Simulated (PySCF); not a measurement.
C₂H₅O (SMILES CC[O-]), charge -1, singlet, at a GFN2-xTB geometry (in this run its highest filled SCF level lies above zero, so its values depend strongly on the basis, on diffuse functions most of all). Base run: M062X/6-31G** in PySCF.

Geometry (Å):
```xyz
8

C      1.1408    -0.4105    -0.0091
C     -0.1510     0.4961    -0.0001
O     -1.2860    -0.1279     0.0120
H      0.0191     1.2078     0.9018
H      0.0027     1.2024    -0.9092
H      2.0509     0.1967    -0.0191
H      1.1463    -1.0462     0.8761
H      1.1303    -1.0515    -0.8905
```
Charge -1, spin multiplicity 1.
All else is at PySCF's defaults.
Base energy -154.31890 Eh.

Each row names what was changed in the base input (with any setting that the change needs).

| change | ΔE vs base (kcal/mol) | <S^2> | SCF cycles |
|---|---|---|---|
| base | 0.000 | 0.000 | 10 |
| reference = unrestricted | 0.000 | 0.000 | 10 |
| charge = 0; multiplicity = 2; reference = restricted open-shell | 25.84 | 0.750 | 10 |
| charge = 0; multiplicity = 2 | 24.67 | 0.755 | 12 |
| charge = -1; multiplicity = 5; reference = restricted open-shell | ___ | 6.000 | 14 |
| charge = -1; multiplicity = 5 | 335.9 | 6.013 | 14 |
| charge = -1; multiplicity = 3 | 133.5 | 2.006 | 14 |
| charge = 0; multiplicity = 4 | 214.0 | 3.764 | 14 |
| charge = -2; multiplicity = 2 | 239.6 | 0.751 | 14 |
| charge = 1; multiplicity = 1 | 294.5 | 0.000 | 12 |

Task: Fill in the missing entry.

Result: 
- charge = -1; multiplicity = 5; reference = restricted open-shell, ΔE vs base (kcal/mol): 339.3

Open shells are given as the SCF converged; they aren't shown to be the lowest states, and a large step between rows can be another state.

All states are at the same geometry, so the differences are vertical. Another spin state of an ion may lie lower. Anions depend strongly on diffuse functions, and one that lies above the neutral species isn't bound at this level. A row whose <S^2> is well above S(S+1) is a mixture of spin states.
